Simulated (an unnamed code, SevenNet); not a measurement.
For CdCl2 (R-3m, No. 166), the machine-learned potential SevenNet-0 (trained on PBE and PBE+U data) gives:

| Item | Result |
|---|---|
| lattice parameter a | 3.908 Å |
| c axis length | 19.966 Å |

### Question
What does HSE06 (plane waves, PAW; the unnamed code) give for the same quantities?

### Answer

- lattice constant a: 3.883 Å (drops by 0.6 %)
- lattice parameter c: 19.688 Å (falls by 1.4 %)

Changes are worked out from the printed values.

CdCl2 is built of layers held together largely by dispersion, which HSE06 lacks and which SevenNet-0's PBE training data lack too. Both therefore put the layers too far apart: the measured c is 17.46 Å. The crystal is also very soft along c at these spacings, so the residual stress of the HSE06 run (0.03 GPa along c) leaves the size of the change in c uncertain.

Unless a cell is named, each level is at its own relaxed cell (SevenNet-0 29.34, HSE06 28.57 Å³/atom).

The unnamed code's density-functional and Hartree–Fock values are scalar-relativistic unless marked +SOC, with PAW data made under PBE.
